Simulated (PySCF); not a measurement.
A run for PySCF: R-B3LYP/6-31G* on COS (SMILES O=C=S), a point of a bond scan (R = 1.250 Å).

```python
from pyscf import gto, scf, dft, mp
from pyscf.data.elements import chemcore

mol = gto.M(
    atom='''
    O    -0.00000000   -0.00000000   -1.68048582
    C    -0.00000000   -0.00000000   -0.52503320
    S     0.00000000    0.00000000    0.72469765
    ''',
    basis='6-31g*',
    cart=True,
    charge=0, spin=0, verbose=3, max_memory=1800)
mf = dft.RKS(mol, xc='b3lyp')
mf.conv_tol = 1e-8
mf.max_cycle = 100
mf.kernel()
if not mf.converged:
    mf = mf.newton().run(mf.mo_coeff, mf.mo_occ)
```

Program output:

```
converged SCF energy = -511.360343715369
```

Self-consistency was reached.

Cost: roughly 1.5 core-seconds.
